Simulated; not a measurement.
**Molecular dynamics of CH$_{4}$BF**

Input file:

```yaml
crystal:
  periodic: [false, false, false]
  atoms:
    - { symbol: B, position_ang: [0.00269, 0.013506, 0.023487] }
    - { symbol: C, position_ang: [0.027647, -0.011165, 1.586278] }
    - { symbol: H, position_ang: [-0.852956, -0.578517, 1.961312] }
    - { symbol: H, position_ang: [0.949737, -0.441226, 2.023119] }
    - { symbol: H, position_ang: [-0.113259, 1.021421, 1.975375] }
    - { symbol: F, position_ang: [1.035783, -0.453589, -0.686153] }
    - { symbol: H, position_ang: [-0.937042, 0.449569, -0.626918] }
basis:
  gaussian: { orbitals: def2-SVP }
hamiltonian:
  xc: pbe
md:
  timestep: 1.0
  n_steps: 250
  ensemble: nve
  temperature: 3000.0
  initial_velocities: maxwell_boltzmann
  seed: 968113
```

Launched with:

```bash
$ dft run input.yaml --threads 1 --pin off --max-ram 2048MiB --backend cpu --events-out ev --progress --plain --runs-dir out
```

It starts from a relaxed structure.

Output, in part (one step line in 3, the closing report, with atoms numbered from 0):

```
md step     0: t =     0.00 fs  T =  3000.0 K  F+E_penalty+E_count = -4488.01547471 eV  E_kin = 1.938900 eV  conserved = -4486.07657473 eV  (24 SCF iters)
md step     3: t =     3.00 fs  T =  1325.0 K  F+E_penalty+E_count = -4486.87430067 eV  E_kin = 0.856369 eV  conserved = -4486.01793161 eV  (29 SCF iters)
md step     6: t =     6.00 fs  T =  1618.1 K  F+E_penalty+E_count = -4487.08162626 eV  E_kin = 1.045775 eV  conserved = -4486.03585132 eV  (29 SCF iters)
md step     9: t =     9.00 fs  T =  1211.8 K  F+E_penalty+E_count = -4486.82387675 eV  E_kin = 0.783198 eV  conserved = -4486.04067924 eV  (29 SCF iters)
md step    12: t =    12.00 fs  T =  2109.9 K  F+E_penalty+E_count = -4487.43370193 eV  E_kin = 1.363599 eV  conserved = -4486.07010317 eV  (27 SCF iters)
md step    15: t =    15.00 fs  T =  1068.3 K  F+E_penalty+E_count = -4486.71568952 eV  E_kin = 0.690411 eV  conserved = -4486.02527853 eV  (29 SCF iters)
md step    18: t =    18.00 fs  T =  1563.4 K  F+E_penalty+E_count = -4487.05114575 eV  E_kin = 1.010451 eV  conserved = -4486.04069513 eV  (27 SCF iters)
md step    21: t =    21.00 fs  T =  1001.1 K  F+E_penalty+E_count = -4486.64704737 eV  E_kin = 0.646983 eV  conserved = -4486.00006483 eV  (29 SCF iters)
md step    24: t =    24.00 fs  T =  1638.0 K  F+E_penalty+E_count = -4487.10595124 eV  E_kin = 1.058624 eV  conserved = -4486.04732726 eV  (27 SCF iters)
md step    27: t =    27.00 fs  T =  1017.8 K  F+E_penalty+E_count = -4486.68683145 eV  E_kin = 0.657809 eV  conserved = -4486.02902290 eV  (29 SCF iters)
md step    30: t =    30.00 fs  T =  1654.9 K  F+E_penalty+E_count = -4487.10675550 eV  E_kin = 1.069566 eV  conserved = -4486.03718987 eV  (26 SCF iters)
md step    33: t =    33.00 fs  T =  1615.8 K  F+E_penalty+E_count = -4487.05506374 eV  E_kin = 1.044308 eV  conserved = -4486.01075576 eV  (28 SCF iters)
md step    36: t =    36.00 fs  T =  2028.5 K  F+E_penalty+E_count = -4487.35824184 eV  E_kin = 1.311001 eV  conserved = -4486.04724128 eV  (28 SCF iters)
md step    39: t =    39.00 fs  T =  1161.6 K  F+E_penalty+E_count = -4486.77324928 eV  E_kin = 0.750740 eV  conserved = -4486.02250931 eV  (27 SCF iters)
md step    42: t =    42.00 fs  T =  1985.1 K  F+E_penalty+E_count = -4487.33469857 eV  E_kin = 1.282997 eV  conserved = -4486.05170186 eV  (28 SCF iters)
md step    45: t =    45.00 fs  T =  1033.7 K  F+E_penalty+E_count = -4486.66557522 eV  E_kin = 0.668051 eV  conserved = -4485.99752426 eV  (27 SCF iters)
md step    48: t =    48.00 fs  T =  1924.2 K  F+E_penalty+E_count = -4487.29684136 eV  E_kin = 1.243601 eV  conserved = -4486.05323988 eV  (27 SCF iters)
md step    51: t =    51.00 fs  T =   806.6 K  F+E_penalty+E_count = -4486.53997219 eV  E_kin = 0.521286 eV  conserved = -4486.01868573 eV  (28 SCF iters)
md step    54: t =    54.00 fs  T =  2060.8 K  F+E_penalty+E_count = -4487.38487090 eV  E_kin = 1.331925 eV  conserved = -4486.05294569 eV  (27 SCF iters)
md step    57: t =    57.00 fs  T =  1102.7 K  F+E_penalty+E_count = -4486.70934114 eV  E_kin = 0.712655 eV  conserved = -4485.99668602 eV  (27 SCF iters)
md step    60: t =    60.00 fs  T =  1997.9 K  F+E_penalty+E_count = -4487.34931767 eV  E_kin = 1.291252 eV  conserved = -4486.05806608 eV  (28 SCF iters)
md step    63: t =    63.00 fs  T =   768.7 K  F+E_penalty+E_count = -4486.51820963 eV  E_kin = 0.496843 eV  conserved = -4486.02136656 eV  (27 SCF iters)
md step    66: t =    66.00 fs  T =  1487.9 K  F+E_penalty+E_count = -4487.00287548 eV  E_kin = 0.961631 eV  conserved = -4486.04124410 eV  (27 SCF iters)
md step    69: t =    69.00 fs  T =  1093.3 K  F+E_penalty+E_count = -4486.74419886 eV  E_kin = 0.706588 eV  conserved = -4486.03761099 eV  (29 SCF iters)
md step    72: t =    72.00 fs  T =  1899.2 K  F+E_penalty+E_count = -4487.29346374 eV  E_kin = 1.227461 eV  conserved = -4486.06600275 eV  (29 SCF iters)
md step    75: t =    75.00 fs  T =  1151.6 K  F+E_penalty+E_count = -4486.77109462 eV  E_kin = 0.744308 eV  conserved = -4486.02678643 eV  (26 SCF iters)
md step    78: t =    78.00 fs  T =  1425.8 K  F+E_penalty+E_count = -4486.94950951 eV  E_kin = 0.921506 eV  conserved = -4486.02800346 eV  (29 SCF iters)
md step    81: t =    81.00 fs  T =  1827.2 K  F+E_penalty+E_count = -4487.24280740 eV  E_kin = 1.180902 eV  conserved = -4486.06190572 eV  (28 SCF iters)
md step    84: t =    84.00 fs  T =  1661.9 K  F+E_penalty+E_count = -4487.13032042 eV  E_kin = 1.074055 eV  conserved = -4486.05626576 eV  (27 SCF iters)
md step    87: t =    87.00 fs  T =  1352.5 K  F+E_penalty+E_count = -4486.90766666 eV  E_kin = 0.874110 eV  conserved = -4486.03355680 eV  (27 SCF iters)
md step    90: t =    90.00 fs  T =  1599.7 K  F+E_penalty+E_count = -4487.06246193 eV  E_kin = 1.033865 eV  conserved = -4486.02859715 eV  (28 SCF iters)
md step    93: t =    93.00 fs  T =  1528.2 K  F+E_penalty+E_count = -4487.01143209 eV  E_kin = 0.987701 eV  conserved = -4486.02373074 eV  (27 SCF iters)
md step    96: t =    96.00 fs  T =  2099.7 K  F+E_penalty+E_count = -4487.41638271 eV  E_kin = 1.357035 eV  conserved = -4486.05934800 eV  (28 SCF iters)
md step    99: t =    99.00 fs  T =   864.7 K  F+E_penalty+E_count = -4486.58299782 eV  E_kin = 0.558872 eV  conserved = -4486.02412628 eV  (27 SCF iters)
md step   102: t =   102.00 fs  T =  1464.8 K  F+E_penalty+E_count = -4486.98281841 eV  E_kin = 0.946706 eV  conserved = -4486.03611220 eV  (28 SCF iters)
md step   105: t =   105.00 fs  T =  1109.1 K  F+E_penalty+E_count = -4486.72622267 eV  E_kin = 0.716780 eV  conserved = -4486.00944244 eV  (29 SCF iters)
md step   108: t =   108.00 fs  T =  2215.3 K  F+E_penalty+E_count = -4487.48841023 eV  E_kin = 1.431768 eV  conserved = -4486.05664250 eV  (26 SCF iters)
md step   111: t =   111.00 fs  T =  1234.4 K  F+E_penalty+E_count = -4486.82486058 eV  E_kin = 0.797823 eV  conserved = -4486.02703764 eV  (28 SCF iters)
md step   114: t =   114.00 fs  T =  1295.8 K  F+E_penalty+E_count = -4486.86803421 eV  E_kin = 0.837489 eV  conserved = -4486.03054475 eV  (28 SCF iters)
md step   117: t =   117.00 fs  T =   934.9 K  F+E_penalty+E_count = -4486.64082801 eV  E_kin = 0.604227 eV  conserved = -4486.03660053 eV  (29 SCF iters)
md step   120: t =   120.00 fs  T =  2040.3 K  F+E_penalty+E_count = -4487.38768196 eV  E_kin = 1.318627 eV  conserved = -4486.06905459 eV  (27 SCF iters)
md step   123: t =   123.00 fs  T =  1159.5 K  F+E_penalty+E_count = -4486.77232650 eV  E_kin = 0.749357 eV  conserved = -4486.02296973 eV  (29 SCF iters)
md step   126: t =   126.00 fs  T =  1658.0 K  F+E_penalty+E_count = -4487.10762556 eV  E_kin = 1.071546 eV  conserved = -4486.03608005 eV  (27 SCF iters)
md step   129: t =   129.00 fs  T =  1200.0 K  F+E_penalty+E_count = -4486.77964316 eV  E_kin = 0.775584 eV  conserved = -4486.00405887 eV  (28 SCF iters)
md step   132: t =   132.00 fs  T =  2219.1 K  F+E_penalty+E_count = -4487.48970715 eV  E_kin = 1.434229 eV  conserved = -4486.05547793 eV  (25 SCF iters)
md step   135: t =   135.00 fs  T =  1437.2 K  F+E_penalty+E_count = -4486.95643427 eV  E_kin = 0.928881 eV  conserved = -4486.02755288 eV  (28 SCF iters)
md step   138: t =   138.00 fs  T =  2006.3 K  F+E_penalty+E_count = -4487.33658110 eV  E_kin = 1.296701 eV  conserved = -4486.03988012 eV  (28 SCF iters)
md step   141: t =   141.00 fs  T =  1264.4 K  F+E_penalty+E_count = -4486.80929994 eV  E_kin = 0.817201 eV  conserved = -4485.99209868 eV  (27 SCF iters)
md step   144: t =   144.00 fs  T =  1833.0 K  F+E_penalty+E_count = -4487.22797075 eV  E_kin = 1.184644 eV  conserved = -4486.04332700 eV  (26 SCF iters)
md step   147: t =   147.00 fs  T =   948.2 K  F+E_penalty+E_count = -4486.64050295 eV  E_kin = 0.612798 eV  conserved = -4486.02770453 eV  (28 SCF iters)
md step   150: t =   150.00 fs  T =  1428.3 K  F+E_penalty+E_count = -4486.97331104 eV  E_kin = 0.923105 eV  conserved = -4486.05020577 eV  (27 SCF iters)
md step   153: t =   153.00 fs  T =  1001.8 K  F+E_penalty+E_count = -4486.66443553 eV  E_kin = 0.647474 eV  conserved = -4486.01696192 eV  (27 SCF iters)
md step   156: t =   156.00 fs  T =  1520.6 K  F+E_penalty+E_count = -4487.01553749 eV  E_kin = 0.982786 eV  conserved = -4486.03275109 eV  (27 SCF iters)
md step   159: t =   159.00 fs  T =  1164.3 K  F+E_penalty+E_count = -4486.78067269 eV  E_kin = 0.752478 eV  conserved = -4486.02819442 eV  (27 SCF iters)
md step   162: t =   162.00 fs  T =  1677.3 K  F+E_penalty+E_count = -4487.15065534 eV  E_kin = 1.084057 eV  conserved = -4486.06659853 eV  (27 SCF iters)
md step   165: t =   165.00 fs  T =  1604.9 K  F+E_penalty+E_count = -4487.10371199 eV  E_kin = 1.037216 eV  conserved = -4486.06649604 eV  (26 SCF iters)
md step   168: t =   168.00 fs  T =  1435.3 K  F+E_penalty+E_count = -4486.95440214 eV  E_kin = 0.927614 eV  conserved = -4486.02678766 eV  (27 SCF iters)
md step   171: t =   171.00 fs  T =  1573.7 K  F+E_penalty+E_count = -4487.04458703 eV  E_kin = 1.017100 eV  conserved = -4486.02748724 eV  (28 SCF iters)
md step   174: t =   174.00 fs  T =  2064.1 K  F+E_penalty+E_count = -4487.40071122 eV  E_kin = 1.334031 eV  conserved = -4486.06668035 eV  (27 SCF iters)
md step   177: t =   177.00 fs  T =  1792.6 K  F+E_penalty+E_count = -4487.22706628 eV  E_kin = 1.158573 eV  conserved = -4486.06849338 eV  (26 SCF iters)
md step   180: t =   180.00 fs  T =  1557.6 K  F+E_penalty+E_count = -4487.05107450 eV  E_kin = 1.006676 eV  conserved = -4486.04439888 eV  (28 SCF iters)
md step   183: t =   183.00 fs  T =  1553.0 K  F+E_penalty+E_count = -4487.03135250 eV  E_kin = 1.003707 eV  conserved = -4486.02764595 eV  (27 SCF iters)
md step   186: t =   186.00 fs  T =  1895.2 K  F+E_penalty+E_count = -4487.27506828 eV  E_kin = 1.224874 eV  conserved = -4486.05019449 eV  (28 SCF iters)
md step   189: t =   189.00 fs  T =  1352.6 K  F+E_penalty+E_count = -4486.90865207 eV  E_kin = 0.874170 eV  conserved = -4486.03448180 eV  (25 SCF iters)
md step   192: t =   192.00 fs  T =  1282.9 K  F+E_penalty+E_count = -4486.87013414 eV  E_kin = 0.829151 eV  conserved = -4486.04098294 eV  (28 SCF iters)
md step   195: t =   195.00 fs  T =  1173.5 K  F+E_penalty+E_count = -4486.78733812 eV  E_kin = 0.758458 eV  conserved = -4486.02887966 eV  (27 SCF iters)
md step   198: t =   198.00 fs  T =  1596.3 K  F+E_penalty+E_count = -4487.06961424 eV  E_kin = 1.031678 eV  conserved = -4486.03793584 eV  (26 SCF iters)
md step   201: t =   201.00 fs  T =  1383.2 K  F+E_penalty+E_count = -4486.91973545 eV  E_kin = 0.893959 eV  conserved = -4486.02577689 eV  (26 SCF iters)
md step   204: t =   204.00 fs  T =  1280.3 K  F+E_penalty+E_count = -4486.86220047 eV  E_kin = 0.827475 eV  conserved = -4486.03472584 eV  (30 SCF iters)
md step   207: t =   207.00 fs  T =  1322.1 K  F+E_penalty+E_count = -4486.88579248 eV  E_kin = 0.854503 eV  conserved = -4486.03128944 eV  (29 SCF iters)
md step   210: t =   210.00 fs  T =  2018.5 K  F+E_penalty+E_count = -4487.34810908 eV  E_kin = 1.304571 eV  conserved = -4486.04353808 eV  (27 SCF iters)
md step   213: t =   213.00 fs  T =  1881.4 K  F+E_penalty+E_count = -4487.25031941 eV  E_kin = 1.215952 eV  conserved = -4486.03436725 eV  (27 SCF iters)
md step   216: t =   216.00 fs  T =  1689.3 K  F+E_penalty+E_count = -4487.12154721 eV  E_kin = 1.091820 eV  conserved = -4486.02972770 eV  (28 SCF iters)
md step   219: t =   219.00 fs  T =  1798.2 K  F+E_penalty+E_count = -4487.20155826 eV  E_kin = 1.162167 eV  conserved = -4486.03939150 eV  (27 SCF iters)
md step   222: t =   222.00 fs  T =  1881.8 K  F+E_penalty+E_count = -4487.26137594 eV  E_kin = 1.216205 eV  conserved = -4486.04517113 eV  (27 SCF iters)
md step   225: t =   225.00 fs  T =  1509.2 K  F+E_penalty+E_count = -4487.02064127 eV  E_kin = 0.975391 eV  conserved = -4486.04525067 eV  (27 SCF iters)
md step   228: t =   228.00 fs  T =   958.9 K  F+E_penalty+E_count = -4486.64348915 eV  E_kin = 0.619724 eV  conserved = -4486.02376472 eV  (26 SCF iters)
md step   231: t =   231.00 fs  T =  1733.2 K  F+E_penalty+E_count = -4487.16143858 eV  E_kin = 1.120172 eV  conserved = -4486.04126610 eV  (27 SCF iters)
md step   234: t =   234.00 fs  T =  2006.0 K  F+E_penalty+E_count = -4487.34413462 eV  E_kin = 1.296489 eV  conserved = -4486.04764576 eV  (26 SCF iters)
md step   237: t =   237.00 fs  T =  1661.3 K  F+E_penalty+E_count = -4487.12526157 eV  E_kin = 1.073706 eV  conserved = -4486.05155573 eV  (27 SCF iters)
md step   240: t =   240.00 fs  T =   775.9 K  F+E_penalty+E_count = -4486.52444692 eV  E_kin = 0.501447 eV  conserved = -4486.02299997 eV  (28 SCF iters)
md step   243: t =   243.00 fs  T =  1203.8 K  F+E_penalty+E_count = -4486.81135762 eV  E_kin = 0.778037 eV  conserved = -4486.03332072 eV  (29 SCF iters)
md step   246: t =   246.00 fs  T =  2034.2 K  F+E_penalty+E_count = -4487.37822216 eV  E_kin = 1.314703 eV  conserved = -4486.06351962 eV  (26 SCF iters)
md step   249: t =   249.00 fs  T =  1783.2 K  F+E_penalty+E_count = -4487.20106047 eV  E_kin = 1.152501 eV  conserved = -4486.04855913 eV  (28 SCF iters)
md step   250: t =   250.00 fs  T =  1817.4 K  F+E_penalty+E_count = -4487.22000184 eV  E_kin = 1.174595 eV  conserved = -4486.04540717 eV  (25 SCF iters)
Total energy: -4487.22002993 eV, -164.9022945531 hartree
Atom 0 at     0.777462     0.344141     0.176071 Å, force    -1.791927    -0.464329     1.532013 eV/Å
Atom 1 at    -0.074575    -0.067470     1.567142 Å, force    -1.642087    -0.044501    -2.251000 eV/Å
Atom 2 at    -0.560057     0.716087     2.320268 Å, force     1.530123    -1.538548    -1.148309 eV/Å
Atom 3 at    -1.010717    -0.733583     1.099552 Å, force     2.114586     1.419949     1.245489 eV/Å
Atom 4 at     0.695578    -0.835256     1.894282 Å, force    -0.720467     0.459422     0.798144 eV/Å
Atom 5 at     0.575256    -0.607072    -0.758497 Å, force     0.678022     0.679707    -0.085338 eV/Å
Atom 6 at     1.510743     1.321888    -0.026024 Å, force    -0.168249    -0.511700    -0.090999 eV/Å
Dipole moment:     0.008351     0.053248     0.132092 e Å
```

All steps were run. The conserved energy wandered by up to 13.2 meV per atom (net 4.5 meV per atom), which is poor conservation. Over the second half the temperature averaged 0.52 of the 3000 K drawn at the start: a run that starts near a minimum puts about half its kinetic energy into the potential. A run of 0.25 ps of so small a system gives no equilibrium averages.

The same pairs are bonded in the first frame and the last. Pairs count as bonded within 1.25 times the sum of covalent radii (0.12 Å more for H–H).

Last frame:

```xyz
7
Properties=species:S:1:pos:R:3
B 0.777 0.344 0.176
C -0.075 -0.068 1.567
H -0.560 0.716 2.320
H -1.011 -0.734 1.100
H 0.696 -0.835 1.894
F 0.575 -0.607 -0.758
H 1.511 1.322 -0.026
```

Time of the run: 4.7 min on 1 thread of Arm Neoverse V1, on a shared host, peak memory 0.1 GiB.
